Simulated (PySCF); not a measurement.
## Core binding energy against partial charge

C4H8O.
Cartesian coordinates in Å at the PBE0-D3(BJ)/def2-SVP level; atoms count from 1:
```
atom  x, y, z in Å
C1     2.0138   -0.4569    0.5811
C2     0.6171   -0.0209    0.2771
C3    -0.1651   -0.6511   -0.6101
O4    -1.4276   -0.3546   -0.9666
C5    -2.0313    0.7470   -0.3532
H6     2.2978   -1.3425   -0.0076
H7     2.1382   -0.7123    1.6471
H8     2.7464    0.3379    0.3603
H9     0.2393    0.8540    0.8149
H10    0.1897   -1.5294   -1.1600
H11   -3.0430    0.8342   -0.7696
H12   -2.1006    0.6144    0.7420
H13   -1.4747    1.6802   -0.5554
```

Binding energies: delta-SCF UKS SCAN, pcX-2 on the ionised atom, pcseg-1 elsewhere, spin-free X2C (PySCF). Charges: PBE0/pcSseg-1 ground-state density, for the ionised atom.

```tsv
atom	environment	C 1s (eV)	Mulliken (e)	IAO (e)	Hirshfeld (e)	ESP (e)
C2	alkene CH carbon	289.90	-0.371	-0.247	-0.093	-0.115
C1	allylic carbon	290.73	-0.227	-0.404	-0.116	-0.430
C3	vinylic carbon bearing oxygen	291.62	+0.183	+0.046	+0.015	-0.070
C5	methoxy carbon	292.41	-0.052	-0.201	-0.032	+0.004
```

Q: Give the correlation coefficient and slope of binding energy on charge for each scheme.

A: Mulliken: r = 0.75, slope 3.4 eV per e; Hirshfeld: r = 0.70, slope 12.8 eV per e; ESP: r = 0.49, slope 2.8 eV per e; IAO: r = 0.43, slope 2.5 eV per e. Mulliken charges have the highest r, on only 4 points.

Q: The point-charge model writes a binding energy as kq + V + constant, with V the potential of the other atoms' charges at the site. What does it give with the IAO charges?

A: V = Σ 14.40 eV Å × q/r over all other atoms: +1.19 eV at C2, +4.49 eV at C1, -2.64 eV at C3, +2.52 eV at C5. Fitting binding energy − V to q gives k = 17.9 eV per e and leaves an rms residual of 0.14 eV, against 0.85 eV for the fit on q alone. The model has no term for differences in relaxation between sites.

The structure is a single PBE0-D3(BJ)/def2-SVP conformer in the gas phase; no vibrational or solvent corrections.

Run times: of two timed runs behind this (inputs of 13 atoms), the shorter took 8.6 s of wall time and the longer 28 s, on one thread (processor not recorded). For example: PBE0/pcSseg-1 NMR shielding, 8.6 s.
